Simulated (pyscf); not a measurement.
H₂N–SiH•–Cl + hydrogen fluoride (HF) → ammonia (NH₃) + F–SiH•–Cl, a four-centre exchange (doublet surface; N–Si, F–H broken, H–N, F–Si formed). Single points on ωB97X-D3(BJ)/def2-SVP structures (PySCF, gas phase). Energies in kcal/mol from the separated reactants.

Small-basis levels: PySCF, no dispersion term, spherical d functions. AM1 to PM7: differences of heats of formation from MOPAC, which are fitted to 298 K values and so differ in kind from electronic energies by zero-point and thermal terms. GFN2-xTB: tblite. Open shells are spin-unrestricted. 

| level | barrier | reaction energy |
|---|---|---|
| HF/STO-3G | 25.3 | -12.9 |
| HF/6-31G* | 19.1 | -24.8 |
| BP86/6-31G* | -2.3 | -24.6 |
| PBE/6-31G* | -4.7 | -25.0 |
| B3LYP/3-21G | -14.3 | -18.7 |
| B3LYP/LANL2DZ | 7.0 | -2.4 |
| M06-2X/6-31G* | 2.6 | -23.0 |
| B3LYP/6-311+G** | 14.5 | -13.5 |
| GFN2-xTB | 10.4 | -25.0 |
| AM1 | 62.2 | -2.6 |
| PM3 | 39.1 | -8.8 |
| PM7 | 25.7 | -16.5 |
| ωB97M-D3(BJ)/def2-TZVP | 10.5 | -17.9 |

Against the last row the barrier runs from -24.8 (B3LYP/3-21G) to +51.6 kcal/mol (AM1). At BP86/6-31G*, PBE/6-31G*, B3LYP/3-21G this geometry lies under one side, so the entry may be no barrier of that level: it is a single point on another level's saddle. ωB97M-D3(BJ)/def2-TZVP has limits of its own. On the reactant side the descent ends in a bound adduct, 8.5 kcal/mol under the separated species and 19.6 kcal/mol under the saddle at ωB97X-D3(BJ)/def2-TZVP. On the product side the descent ends in a bound adduct, 9.9 kcal/mol under the separated species and 38.0 kcal/mol under the saddle at ωB97X-D3(BJ)/def2-TZVP. One saddle was located; it need not be the lowest between these sides.
